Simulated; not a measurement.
in.yaml

```yaml
crystal:
  periodic: [false, false, false]
  atoms:
    - {symbol: B, position_ang: [0.000000, 0.000000, 0.000000]}
    - {symbol: N, position_ang: [0.000000, 0.000000, 4.475000]}
basis:
  gaussian: {orbitals: def2-SVP}
magnetization: {spin_polarized: false, initial_magnetization: 2}
correlation: {active_space: {ras: {orbitals: [3, 2, 21], electrons: 9, max_holes: 2, max_particles: 2}, fixed_orbitals: true}}
scf: {lower_state_search: off}
output: {forces: true}
```

```sh
$ dft run in.yaml --threads 1 --pin off --events-out ev --progress --plain --max-ram 2393MiB
```

**Question.** One thing in this input was set wrong on purpose, beside settings that are merely unusual. What is the gravest fault, and what does the program do?

**Answer.** Electron count of the space is wrong. How the run ends: stopped by an error.
```
these checks for a lower state are left out or cut short: starts, cluster_reference, orbital_swaps, neighbouring_geometries, increment
284 factors; integrals over basis functions are off by at most 5.1e-4 eV
mean field evaluation 1: about -2136.0953 eV, gradient 1.8e1 eV
mean field evaluation 2: about -2136.0953 eV, gradient 1.8e1 eV
mean field evaluation 4: about -2140.7043 eV, gradient 1.1e1 eV
mean field evaluation 8: about -2141.2671 eV, gradient 1.4e0 eV
mean field evaluation 16: about -2141.2739 eV, gradient 1.0e-6 eV
mean field -2141.27389153 eV, -78.6903641060 hartree, gradient 1.0e-6 eV, S^2 2.000000; 0 other end points of the search recorded, 0 dependent functions left out
reference -2141.27389153 eV, -78.6903641060 hartree; 7, 5 occupied and 21, 23 virtual orbitals, 284 factors
Error: 9 electrons in 26 orbitals form no window around the highest filled level of the reference
```

Cost: the run behind this (2 atoms in its input) lasted 0.09 s of wall time on one thread of Arm Neoverse V2. The host was shared, so the time is rough. The program was a development build.
